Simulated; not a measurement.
**OSi: composite energy at a relaxed geometry in Python**

Aim: a composite energy at a relaxed geometry, for OSi, run from a script.

All numbers are computed with an electronic-structure code, driven from Python. The levels of theory stand in the script.

**1. The system**

Bond lengths: Si1–O2 1.715 Å.

The script holds or builds the structure itself.

**2. The script**

composite_osi.py

```python
"""A composite energy for OSi: DFT geometry, MP2 basis limit, coupled-cluster correction."""

import dft as az
import numpy as np


def main() -> None:
    geometry = (
        az.Crystal.molecule()
        .atom("Si", (0.0, 0.0, 0.0))
        .atom("O", (0.0, 0.0, 1.715))
    )

    base = geometry.calculation().basis(gaussian="def2-SVP").functional("r2scan", dispersion="d4")
    symbols = [site.symbol for site in geometry.cartesian_sites]
    start = np.array([site.position_ang for site in geometry.cartesian_sites], dtype=float)
    r = base.relax(force_tolerance=0.01).run(threads=1, pin="off").report
    end = np.array(r["positions_ang"])
    print("final positions (A) and the move of each atom")
    for symbol, xyz, old in zip(symbols, end, start):
        print(f"{symbol:2s} {xyz[0]:10.5f} {xyz[1]:10.5f} {xyz[2]:10.5f}   {np.linalg.norm(xyz - old):7.4f}")

    minimum = az.Crystal.molecule()
    for symbol, place in zip(symbols, end):
        minimum = minimum.atom(symbol, place.tolist())
    at_minimum = minimum.calculation()
    # MP2 extrapolated to the basis limit, plus the small-basis difference CCSD(T) - MP2
    level = lambda method, basis: at_minimum.basis(gaussian=basis).correlation(method).run(threads=1, pin="off").report
    small, large, cluster = level("mp2", "cc-pVDZ"), level("mp2", "cc-pVTZ"), level("ccsd_t", "cc-pVDZ")
    corr = lambda each: (each["free_energy_ev"] - each["reference_energy_ev"]) / 27.211386246
    mp2_limit = (27 * corr(large) - 8 * corr(small)) / 19
    pieces = {"HF / cc-pVTZ": large["reference_energy_ev"] / 27.211386246, "MP2 correlation, DZ-TZ limit": mp2_limit, "CCSD(T) - MP2 / cc-pVDZ": corr(cluster) - corr(small)}
    for name, value in pieces.items():
        print(f"{name:32s} {value:14.6f} Ha")
    print(f"{'sum':32s} {sum(pieces.values()):14.6f} Ha")
    print("T1 diagnostic", round(cluster["correlation"]["coupled_cluster"]["t1_diagnostic"], 4))


if __name__ == "__main__":
    main()
```

**3. The calls as engine input**

The engine receives this input (first run):

```yaml
crystal:
  periodic: [false, false, false]
  atoms:
    - { symbol: Si, position_ang: [0.0, 0.0, 0.0] }
    - { symbol: O, position_ang: [0.0, 0.0, 1.715] }
basis:
  gaussian:
    orbitals: def2-SVP
hamiltonian:
  xc: r2scan
  dispersion: d4
relax:
  f_tol: 0.01
```

**4. Launch**

Command:

```bash
$ python composite_osi.py
```

The program printed:

```text
final positions (A) and the move of each atom
Si    0.00000    0.00000    0.09230    0.0923
O    -0.00000   -0.00000    1.62270    0.0923
HF / cc-pVTZ                        -363.837110 Ha
MP2 correlation, DZ-TZ limit          -0.365559 Ha
CCSD(T) - MP2 / cc-pVDZ               -0.017127 Ha
sum                                 -364.219795 Ha
T1 diagnostic 0.0316
```

Run time: 3 s. Hardware: 1 thread of Intel Xeon 6975P-C (Granite Rapids), shared host; peak memory 0.18 GiB.

**5. How the relaxation of run 0 went**

Step by step:

| step | energy from step 1 (eV) | largest force component (eV/Å) |
| --- | --- | --- |
| 1 | 0.0000 | 6.3834 |
| 2 | -0.5544 | 3.5034 |
| 3 | -0.6615 | 2.1508 |
| 4 | -0.6973 | 0.0539 |
| 5 | -0.6973 | 0.0519 |
| 6 | -0.6973 | 0.0000 |

Step 1 is the start.

Before: Bond lengths: Si1–O2 1.715 Å.

After: Bond lengths: Si1–O2 1.530 Å.

Run 0 is this relaxation; the runs after it count from 1.

**6. The runs side by side**

From the records of these 3 runs:

```
run    basis  method  energy (eV)  iterations in all  CPU time (s)
  1  cc-pVDZ     mp2   -9906.7014                 13          0.09
  2  cc-pVTZ     mp2   -9909.7323                 13          0.16
  3  cc-pVDZ  ccsd_t   -9907.1674                 19          0.15
```

**7. What came out**

| quantity | value |
| --- | --- |
| T1 diagnostic | 0.0316 |
| composite energy | -364.219795 Ha |
| runs compared | 3 |

All 3 runs converged, in 13 to 19 cycles. A T1 diagnostic under about 0.02 supports a single-reference treatment; this one lies above (open shells tolerate somewhat more). Run 0: The relaxation took 5 moves; the largest shift is 0.092 Å. What to keep in mind:
- The sum leaves out core correlation, relativity, the Hartree-Fock basis error and zero-point energy; a DZ-TZ extrapolation is rough.
- Inner cores stay frozen, so this is valence correlation.
- For Al to Cl the sets with a tight d function, cc-pV(X+d)Z, are usual.
- The spin state was assumed, and another may lie lower.
- An extrapolation from small basis sets is rough.
